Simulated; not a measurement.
Job for the program: R-wB97M-V/def2-TZVPPD on NH3 (SMILES N). Files ending in .json are basis or fitting sets from the Basis Set Exchange.

Input:
```yaml
crystal:
  periodic: [false, false, false]
  atoms:
    - {symbol: N, position_ang: [-0.04556400, -0.19027286, -0.09401091]}
    - {symbol: H, position_ang: [-0.95690397, 0.25199283, -0.12779790]}
    - {symbol: H, position_ang: [0.64279284, 0.52738622, -0.29046489]}
    - {symbol: H, position_ang: [-0.00485282, -0.86658747, -0.84794880]}
basis:
  gaussian:
    orbitals: def2-TZVPPD.json
hamiltonian:
  xc: {name: wB97M-V}
scf: {lower_state_search: off}
```

Program output:

```
WARN dft: RAYON_NUM_THREADS=1 ignored (pool sized by the plan → 1); use --threads N
Functional definition: wB97M-V
these checks for a lower state are left out or cut short: stability, starts, cluster_reference, orbital_swaps, neighbouring_geometries, increment
integrals: 0.01 GiB planned
356 factors; their error is unknown
integrals: 0.05 GiB planned
117 factors; integrals over basis functions are off by at most 7.4e-6 eV
mean field: 0.21 GiB planned
mean field evaluation 1: about -1535.2518 eV, gradient 4.5e1 eV
mean field evaluation 2: about -1535.5221 eV, gradient 4.2e1 eV
mean field evaluation 4: about -1538.8883 eV, gradient 2.4e-1 eV
mean field evaluation 8: about -1538.8870 eV, gradient 2.5e-2 eV
mean field -1538.88697766 eV, -56.5530533341 hartree, gradient 3.9e-6 eV, S^2 0.000000; 0 other end points of the search recorded, 0 dependent functions left out
reference -1538.88701075 eV, -56.5530545500 hartree; 5, 5 occupied and 83, 83 virtual orbitals, 356 factors
Total energy: -1538.88701075 eV, -56.5530545500 hartree
Checks for a lower state left out: stability, starts, cluster_reference, orbital_swaps, neighbouring_geometries, increment
```

Self-consistency was reached.

Cost: very roughly 0.9 core-seconds.
